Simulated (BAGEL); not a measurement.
**C2Cl2O2 (oxalyl chloride) at HF/6-31G(d) (density fitting with cc-pvqz-jkfit, spherical functions)**

What is the vertical ionisation energy of C2Cl2O2 (oxalyl chloride) at HF/6-31G* (density fitting with cc-pvqz-jkfit, spherical functions)? 

The calculation is run with BAGEL 1.2.2.

## Step 1: The structure to begin with

The species is C2Cl2O2 (6 atoms), meant as a singlet with charge 0. As SMILES, `O=C(Cl)C(=O)Cl`. The coordinates come from a PBE0-D4/def2-TZVP relaxation. This is one conformer, not always the lowest.

Bond lengths: O1–C2 1.178 Å, C2–Cl3 1.739 Å, C2–C4 1.549 Å, C4–O5 1.178 Å, C4–Cl6 1.739 Å. Angles: O1–C2–Cl3 124.1°, O1–C2–C4 124.2°, Cl3–C2–C4 111.7°, C2–C4–O5 124.2°, C2–C4–Cl6 111.7°, O5–C4–Cl6 124.1°.

## Step 2: A single-point energy at HF/6-31G(d) (density fitting with cc-pvqz-jkfit, spherical functions)

calc.json reads:

```json
{ "bagel" : [

{
  "title" : "molecule",
  "basis" : "6-31gs.json",
  "df_basis" : "cc-pvqz-jkfit",
  "angstrom" : true,
  "geometry" : [
    { "atom" : "O", "xyz" : [      -0.667520,       0.058180,      -1.601430 ] },
    { "atom" : "C", "xyz" : [      -0.366670,      -0.394680,      -0.556790 ] },
    { "atom" : "Cl", "xyz" : [      -0.691810,      -2.033160,      -0.075020 ] },
    { "atom" : "C", "xyz" : [       0.367830,       0.394310,       0.556280 ] },
    { "atom" : "O", "xyz" : [       0.677270,      -0.061320,       1.597200 ] },
    { "atom" : "Cl", "xyz" : [       0.680910,       2.036670,       0.079750 ] }
  ]
},

{
  "title" : "hf"
},

{
  "title" : "print",
  "file" : "orbitals.molden",
  "orbitals" : true
}

]}
```

The basis set 6-31G* is read from a file made from the Basis Set Exchange's data (not shown).

Run with:

```bash
$ BAGEL_NUM_THREADS=1 BAGEL calc.json > calc.out
```

Output:

```text
* using 1 threads per process

  ===============================================================
  ===============================================================

  *** Geometry ***

  { "atom" : "O", "xyz" : [     -1.261430,      0.109944,     -3.026264 ] },
  { "atom" : "C", "xyz" : [     -0.692906,     -0.745837,     -1.052181 ] },
  { "atom" : "Cl", "xyz" : [     -1.307331,     -3.842116,     -0.141767 ] },
  { "atom" : "C", "xyz" : [      0.695098,      0.745138,      1.051217 ] },
  { "atom" : "O", "xyz" : [      1.279855,     -0.115878,      3.018271 ] },
  { "atom" : "Cl", "xyz" : [      1.286733,      3.848749,      0.150706 ] },

  Number of auxiliary basis functions:      720

  Since a DF basis is specified, we compute 2- and 3-index integrals:
    o Being stored without compression. Storage requirement is 0.049 GB

  Number of basis functions:       92
  Number of electrons      :       62

    * METHOD: MOLECULE                             0.81

  *** RHF ***

  === Nuclear Repulsion ===
   328.3205724924

      * DIIS with orbital gradients will be used.

  === RHF iteration (6-31gs.json) ===
      0      -1144.04054447          0.02452505           0.21
      1      -1144.11264256          0.02415339           0.19
      2      -1144.39203627          0.00166462           0.19
      3      -1144.39670831          0.00052657           0.19
      4      -1144.39737156          0.00025682           0.19
      5      -1144.39753919          0.00008125           0.20
      6      -1144.39754986          0.00002082           0.19
      7      -1144.39755045          0.00000592           0.19
      8      -1144.39755051          0.00000258           0.19
      9      -1144.39755053          0.00000110           0.19
     10      -1144.39755053          0.00000030           0.19
     11      -1144.39755053          0.00000010           0.19
     12      -1144.39755053          0.00000005           0.19
     13      -1144.39755053          0.00000002           0.21
     14      -1144.39755053          0.00000000           0.19
    * SCF iteration converged.

    * Permanent dipole moment:
           (    0.003568,    -0.001151,    -0.001547) a.u.

    * METHOD: HF                                   3.23

    * METHOD: PRINT                                0.02

  ===============================================================
```

Wall time 4.5 s (1 thread of Intel Xeon Platinum 8259CL at 2.50GHz (Skylake/Cascade Lake), shared host); peak memory 0.19 GiB.

## Step 3: The doublet cation at the same level

job.json reads:

```json
{ "bagel" : [

{
  "title" : "molecule",
  "basis" : "6-31gs.json",
  "df_basis" : "cc-pvqz-jkfit",
  "angstrom" : true,
  "geometry" : [
    { "atom" : "O", "xyz" : [      -0.667520,       0.058180,      -1.601430 ] },
    { "atom" : "C", "xyz" : [      -0.366670,      -0.394680,      -0.556790 ] },
    { "atom" : "Cl", "xyz" : [      -0.691810,      -2.033160,      -0.075020 ] },
    { "atom" : "C", "xyz" : [       0.367830,       0.394310,       0.556280 ] },
    { "atom" : "O", "xyz" : [       0.677270,      -0.061320,       1.597200 ] },
    { "atom" : "Cl", "xyz" : [       0.680910,       2.036670,       0.079750 ] }
  ]
},

{ "title" : "uhf", "charge" : 1, "nopen" : 1 },

{ "title" : "print", "file" : "orbitals.molden", "orbitals" : true }

]}
```

The basis set 6-31G* is read from a file made from the Basis Set Exchange's data (not shown).

Run with:

```bash
$ BAGEL_NUM_THREADS=1 BAGEL job.json > job.out
```

Output:

```text
* using 1 threads per process

  ===============================================================
  ===============================================================

  *** Geometry ***

  { "atom" : "O", "xyz" : [     -1.261430,      0.109944,     -3.026264 ] },
  { "atom" : "C", "xyz" : [     -0.692906,     -0.745837,     -1.052181 ] },
  { "atom" : "Cl", "xyz" : [     -1.307331,     -3.842116,     -0.141767 ] },
  { "atom" : "C", "xyz" : [      0.695098,      0.745138,      1.051217 ] },
  { "atom" : "O", "xyz" : [      1.279855,     -0.115878,      3.018271 ] },
  { "atom" : "Cl", "xyz" : [      1.286733,      3.848749,      0.150706 ] },

  Number of auxiliary basis functions:      720

  Since a DF basis is specified, we compute 2- and 3-index integrals:
    o Being stored without compression. Storage requirement is 0.049 GB

  Number of basis functions:       92
  Number of electrons      :       62

    * METHOD: MOLECULE                             1.16

  *** Open-shell HF ***

  === Nuclear Repulsion ===
   328.3205724924

      * DIIS with orbital gradients will be used.

  === UHF iteration (6-31gs.json) ===
      0      -1143.51667695          0.05503242           0.40
      1      -1143.48150421          0.06349949           0.39
      2      -1143.51235785          0.05980215           0.38
      3      -1143.96360360          0.00212205           0.46
      4      -1143.96887926          0.00122920           0.54
      5      -1143.97213696          0.00115507           0.51
      6      -1143.97473170          0.00098234           0.47
      7      -1143.97981880          0.00047405           0.38
      8      -1143.98091711          0.00034089           0.39
      9      -1143.98156564          0.00019258           0.38
     10      -1143.98158658          0.00007191           0.38
     11      -1143.98166102          0.00004747           0.38
     12      -1143.98172163          0.00003462           0.37
     13      -1143.98180766          0.00002000           0.38
     14      -1143.98183140          0.00001008           0.38
     15      -1143.98184155          0.00000782           0.37
     16      -1143.98185335          0.00000548           0.37
     17      -1143.98185860          0.00000510           0.38
     18      -1143.98185891          0.00000503           0.38
     19      -1143.98185868          0.00000582           0.38
     20      -1143.98186049          0.00000509           0.38
     21      -1143.98186055          0.00000309           0.38
     22      -1143.98186054          0.00000240           0.39
     23      -1143.98186064          0.00000155           0.40
     24      -1143.98186062          0.00000071           0.38
     25      -1143.98186061          0.00000059           0.38
     26      -1143.98186064          0.00000033           0.38
     27      -1143.98186064          0.00000021           0.38
     28      -1143.98186064          0.00000014           0.38
     29      -1143.98186064          0.00000011           0.38
     30      -1143.98186064          0.00000008           0.38
     31      -1143.98186064          0.00000008           0.40
     32      -1143.98186064          0.00000008           0.42
     33      -1143.98186064          0.00000008           0.44
     34      -1143.98186064          0.00000007           0.45
     35      -1143.98186064          0.00000007           0.38
     36      -1143.98186064          0.00000006           0.46
     37      -1143.98186064          0.00000006           0.38
     38      -1143.98186064          0.00000006           0.38
     39      -1143.98186064          0.00000006           0.38
     40      -1143.98186064          0.00000006           0.41
     41      -1143.98186064          0.00000006           0.38
     42      -1143.98186064          0.00000005           0.38
     43      -1143.98186064          0.00000005           0.38
     44      -1143.98186064          0.00000003           0.38
     45      -1143.98186064          0.00000003           0.38
     46      -1143.98186064          0.00000002           0.44
     47      -1143.98186064          0.00000001           0.58
    * SCF iteration converged.

    * S^2 (UHF) is 0.8648

    * Permanent dipole moment:
           (    0.001114,    -0.000358,    -0.000478) a.u.

    * METHOD: UHF                                 19.76

    * METHOD: PRINT                                0.04

  ===============================================================
```

It took 21 s on 1 thread of Intel Xeon Platinum 8259CL at 2.50GHz (Skylake/Cascade Lake), shared host; peak memory 0.19 GiB.

## Step 4: Results

At HF/6-31G* (density fitting with cc-pvqz-jkfit, spherical functions):

```
                                          quantity           value
                     singlet C2Cl2O2: total energy  -1144.39755 Eh
                    singlet C2Cl2O2: dipole moment          0.01 D
                      singlet C2Cl2O2: HOMO energy       -12.75 eV
                      singlet C2Cl2O2: LUMO energy         0.71 eV
                    singlet C2Cl2O2: HOMO–LUMO gap        13.46 eV
                      doublet cation: total energy  -1143.98186 Eh
                              doublet cation: ⟨S²⟩           0.865
vertical ionisation energy (to the doublet cation)       11.311 eV
```

What this shows: Removing an electron at fixed nuclei costs 11.31 eV (261 kcal/mol). −ε(HOMO) before ionisation, 12.75 eV, is 1.44 eV above this ionisation energy. ⟨S²⟩ (doublet cation) is 0.86 where a pure doublet has 0.75: the reference is spin-contaminated.
